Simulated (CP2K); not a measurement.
# C2H7B− (SMILES [BH2-]CC): PM3

Aim: the energy change on altering one bond length of C2H7B− at PM3, from 2 runs. 

The calculation is run with CP2K 2026.2.

2 further runs of the same task are left out: 1 that didn't finish, 1 set aside as unsound or not needed.

**1. The system as given**

C2H7B− has 10 atoms, charge -1, and is taken as a doublet. As SMILES, `[BH2-]CC`. The coordinates come from a GFN2-xTB relaxation.

Bond lengths: B1–C2 1.643 Å, C2–C3 1.534 Å, B1–H4 1.240 Å, B1–H5 1.240 Å, C2–H6 1.103 Å, C2–H7 1.115 Å, C3–H8 1.102 Å, C3–H9 1.092 Å, C3–H10 1.091 Å. Some angles: B1–C2–C3 113.6°, B1–C2–H6 110.8°, B1–C2–H7 113.6°, C3–C2–H6 107.4°, C3–C2–H7 106.0°, C2–B1–H4 113.7°, C2–B1–H5 113.2°, C2–C3–H8 113.3°, C2–C3–H9 110.5°, C2–C3–H10 109.9°.

**2. Energy and forces at PM3**

The input, molecule.xyz:

```xyz
10

B     -1.063020     0.937660    -0.525950
C      0.408910     0.257820    -0.261940
C      0.394820    -0.840850     0.809190
H     -1.876700     0.170780    -1.062180
H     -0.998360     2.034400    -1.100020
H      1.140520     1.019910     0.056130
H      0.855460    -0.205740    -1.172190
H      1.382490    -1.302420     0.972700
H      0.052970    -0.438350     1.765350
H     -0.297090    -1.633200     0.518910
```

The input, qs.inp:

```
&GLOBAL
    PROJECT_NAME qs
    RUN_TYPE ENERGY_FORCE
    PRINT_LEVEL MEDIUM
&END GLOBAL
&FORCE_EVAL
    METHOD Quickstep
    &DFT
        CHARGE -1
        MULTIPLICITY 2
        UKS T
        &QS
            METHOD PM3
            EPS_DEFAULT 1.0E-10
            &SE
                &COULOMB
                    CUTOFF [angstrom] 50
                    RC_RANGE [angstrom] 0
                &END COULOMB
                &EXCHANGE
                    CUTOFF [angstrom] 50
                    RC_RANGE [angstrom] 0
                &END EXCHANGE
            &END SE
        &END QS
        &POISSON
            PERIODIC NONE
            POISSON_SOLVER ANALYTIC
        &END POISSON
        &SCF
            SCF_GUESS ATOMIC
            EPS_SCF 1.0E-06
            MAX_SCF 50
            &OT
                MINIMIZER DIIS
                PRECONDITIONER FULL_ALL
            &END OT
            &OUTER_SCF
                EPS_SCF 1.0E-06
                MAX_SCF 8
            &END OUTER_SCF
        &END SCF
        # extra output
        &PRINT
            &MOMENTS
                PERIODIC F
                REFERENCE COM
                MAX_MOMENT 1
            &END MOMENTS
            &MO_CUBES
                NLUMO 3
                NHOMO -1
                WRITE_CUBE F
            &END MO_CUBES
            &HIRSHFELD OFF
            &END HIRSHFELD
        &END PRINT
    &END DFT
    # atoms, cell and kinds
    &SUBSYS
        &CELL
            ABC 13.3 13.7 12.9
            PERIODIC NONE
        &END CELL
        &TOPOLOGY
            COORD_FILE_NAME molecule.xyz
            COORD_FILE_FORMAT XYZ
            &CENTER_COORDINATES
            &END CENTER_COORDINATES
        &END TOPOLOGY
    &END SUBSYS
    &PRINT
        &FORCES ON
        &END FORCES
    &END PRINT
&END FORCE_EVAL
```

On the command line:

```bash
OMP_NUM_THREADS=1 cp2k.psmp -i qs.inp -o qs.out
```

Standard output:

```text
CP2K| version string:                                       CP2K version 2026.2
[...]
 GLOBAL| Method name                                                        CP2K
[...]
 GLOBAL| Run type                                                   ENERGY_FORCE
[...]
                             - Atoms:                                         10
[...]
                             - Spherical basis functions:                     19
[...]
 Number of electrons:                                                         10
[...]
     1 OT DIIS     0.15E+00    0.0     0.17597976       -11.3232700963 -1.13E+01
[...]
    12 OT DIIS     0.15E+00    0.0     0.00000048       -14.7646949026 -9.25E-10
  *** SCF run converged in    12 steps ***
  Core-core repulsion energy [eV]:                            882.24294685094367
  Core Hamiltonian energy [eV]:                              -590.86802230471312
  Two-electron integral energy [eV]:                        -1386.28541013315316
  Electronic energy [eV]:                                   -1284.01072737128970
  Total energy [eV]:                                         -401.76778052034598
  Atomic reference energy [eV]:                               402.60389951224107
  Heat of formation [kcal/mol]:                                19.28136353341508
[...]
 SE_DIPOLE| Moment [Debye]         -3.98939946       3.48737564      -2.75543611
 SE_DIPOLE| Derivative [a.u.]       0.00000000       0.00000000       0.00000000
 *** WARNING in qs_scf_post_se.F:140 :: Printing of MO cube files not ***
 *** implemented for Semi-Empirical method.                           ***
 ENERGY| Total FORCE_EVAL ( QS ) energy [hartree]            -14.764694902652316
 FORCES| Atomic forces [hartree/bohr]
 FORCES|   Atom     x               y               z               |f|
 FORCES|      1  2.99198173E-02 -1.69392452E-02 -2.00449923E-02   3.97986836E-02
 FORCES|      2 -9.30398731E-03 -8.77959756E-03  1.16142426E-02   1.72781985E-02
 FORCES|      3 -4.99804101E-03  1.69019155E-02 -1.46838351E-02   2.29405792E-02
 FORCES|      4  4.85914270E-03  1.07812461E-02  1.03761801E-02   1.57325029E-02
 FORCES|      5 -4.87773301E-03 -1.01832938E-02  1.02231285E-02   1.52316811E-02
 FORCES|      6 -3.66273120E-03  3.52459160E-03 -1.64990020E-03   5.34420401E-03
 FORCES|      7 -8.25622010E-03  7.11760297E-03  9.70961341E-04   1.09438662E-02
 FORCES|      8 -1.30557887E-03  1.17101715E-03 -2.25386326E-04   1.76822406E-03
 FORCES|      9 -3.90151954E-04  6.16220655E-05  3.26320414E-03   3.28702252E-03
 FORCES|     10 -1.98451659E-03 -3.65585876E-03  1.56397212E-04   4.16269978E-03
 FORCES| Sum     2.22044605E-16 -6.03683770E-16 -1.45716772E-16
 FORCES| Total atomic force                                       6.59523523E-16
[...]
```

Wall time 1.2 s (1 thread of Arm Neoverse V1, shared host).

**3. The distorted shape at the same level**

The input, molecule.xyz:

```xyz
10

B     -1.054566     1.596826    -1.168593
C      0.417364     0.916986    -0.904583
C      0.394820    -0.840850     0.809190
H     -1.868246     0.829946    -1.704823
H     -0.989906     2.693566    -1.742663
H      1.148974     1.679076    -0.586513
H      0.863914     0.453426    -1.814833
H      1.382490    -1.302420     0.972700
H      0.052970    -0.438350     1.765350
H     -0.297090    -1.633200     0.518910
```

The input, molecule.inp:

```
&GLOBAL
    PROJECT molecule
    RUN_TYPE ENERGY_FORCE
    PRINT_LEVEL MEDIUM
&END
&FORCE_EVAL
    METHOD QS
    &DFT
        CHARGE -1
        MULTIPLICITY 2
        UNRESTRICTED_KOHN_SHAM T
        ! Quickstep
        &QS
            METHOD PM3
            EPS_DEFAULT 1.0E-10
            &SE
                &COULOMB
                    CUTOFF [angstrom] 50
                    RC_RANGE [angstrom] 0
                &END
                &EXCHANGE
                    CUTOFF [angstrom] 50
                    RC_RANGE [angstrom] 0
                &END
            &END
        &END
        ! no periodic images
        &POISSON
            PERIODIC NONE
            POISSON_SOLVER ANALYTIC
        &END
        &SCF
            SCF_GUESS ATOMIC
            EPS_SCF 1.0E-06
            MAX_SCF 50
            &OT
                MINIMIZER DIIS
                PRECONDITIONER FULL_ALL
            &END
            &OUTER_SCF
                EPS_SCF 1.0E-06
                MAX_SCF 8
            &END
        &END
        &PRINT
            &MOMENTS
                PERIODIC F
                REFERENCE COM
                MAX_MOMENT 1
            &END
            &MO_CUBES
                NLUMO 3
                NHOMO -1
                WRITE_CUBE F
            &END
            &HIRSHFELD OFF
            &END
        &END
    &END
    &SUBSYS
        ! vacuum box
        &CELL
            ABC 13.3 14.3 13.6
            PERIODIC NONE
        &END
        &TOPOLOGY
            COORD_FILE_NAME molecule.xyz
            COORD_FILE_FORMAT XYZ
            &CENTER_COORDINATES
            &END
        &END
    &END
    &PRINT
        &FORCES ON
        &END
    &END
&END
```

On the command line:

```bash
OMP_NUM_THREADS=1 cp2k.psmp molecule.inp > molecule.out
```

Standard output:

```text
CP2K| version string:                                       CP2K version 2026.2
[...]
 GLOBAL| Method name                                                        CP2K
[...]
 GLOBAL| Run type                                                   ENERGY_FORCE
[...]
                             - Atoms:                                         10
[...]
                             - Spherical basis functions:                     19
[...]
 Number of electrons:                                                         10
[...]
     1 OT DIIS     0.15E+00    0.0     0.18937751       -11.2650889891 -1.13E+01
[...]
    25 OT DIIS     0.15E+00    0.0     0.00000068       -14.6511055845 -1.62E-09
  *** SCF run converged in    25 steps ***
  Core-core repulsion energy [eV]:                            783.12791833955271
  Core Hamiltonian energy [eV]:                              -588.38725452547953
  Two-electron integral energy [eV]:                        -1186.83504359325116
  Electronic energy [eV]:                                   -1181.80477632210500
  Total energy [eV]:                                         -398.67685798255235
  Atomic reference energy [eV]:                               402.60389951224107
  Heat of formation [kcal/mol]:                                90.55973620827184
[...]
 SE_DIPOLE| Moment [Debye]         -0.11451315       0.33012256      -1.12233406
 SE_DIPOLE| Derivative [a.u.]       0.00000000       0.00000000       0.00000000
 *** WARNING in qs_scf_post_se.F:140 :: Printing of MO cube files not ***
 *** implemented for Semi-Empirical method.                           ***
 ENERGY| Total FORCE_EVAL ( QS ) energy [hartree]            -14.651105584564625
 FORCES| Atomic forces [hartree/bohr]
 FORCES|   Atom     x               y               z               |f|
 FORCES|      1  6.70429899E-02 -3.76125925E-02 -2.96921331E-02   8.24080844E-02
 FORCES|      2 -4.50479082E-02  1.93286041E-02 -4.50549250E-03   4.92260950E-02
 FORCES|      3  2.69386543E-03 -5.03141270E-03  4.59489939E-03   7.32701339E-03
 FORCES|      4  6.41369992E-03  1.14919812E-02  1.39523478E-02   1.91799163E-02
 FORCES|      5 -7.09992983E-03 -6.77936760E-03  2.09000118E-02   2.30906761E-02
 FORCES|      6 -7.77694632E-03 -5.41734685E-03  1.45786470E-03   9.58926016E-03
 FORCES|      7 -1.30603762E-02 -2.79230420E-03  1.83394734E-02   2.26871478E-02
 FORCES|      8 -5.67303561E-03  1.10713260E-02 -8.78075361E-03   1.52269244E-02
 FORCES|      9  1.34180859E-03  7.47976884E-03 -8.45863748E-03   1.13708373E-02
 FORCES|     10  1.16583232E-03  8.26134369E-03 -7.80758040E-03   1.14266039E-02
 FORCES| Sum     0.00000000E+00  5.55111512E-17 -9.71445147E-17
 FORCES| Total atomic force                                       1.11886302E-16
[...]
```

It took 1.4 s on 1 thread of Arm Neoverse V1, shared host.

**4. Summary of results**

Level: PM3.

| quantity | value |
| --- | --- |
| first shape: total energy | -14.76469 Eh |
| first shape: heat of formation at this unrelaxed shape | 19.3 kcal/mol |
| first shape: largest force on an atom | 2.047 eV/Å |
| distorted shape: total energy | -14.65111 Eh |
| distorted shape: heat of formation at this unrelaxed shape | 90.6 kcal/mol |
| distorted shape: largest force on an atom | 4.238 eV/Å |
| energy change with the C2–C3 bond stretched from 1.534 to 2.455 Å | 3.091 eV |

In words: With the C2–C3 bond stretched from 1.534 to 2.455 Å the energy rises by 3.09 eV (71 kcal/mol). The first shape isn't relaxed at this level, so the change isn't measured from a minimum. The largest force (first shape) is 2.05 eV/Å: the shape isn't a stationary point for this species at this level.
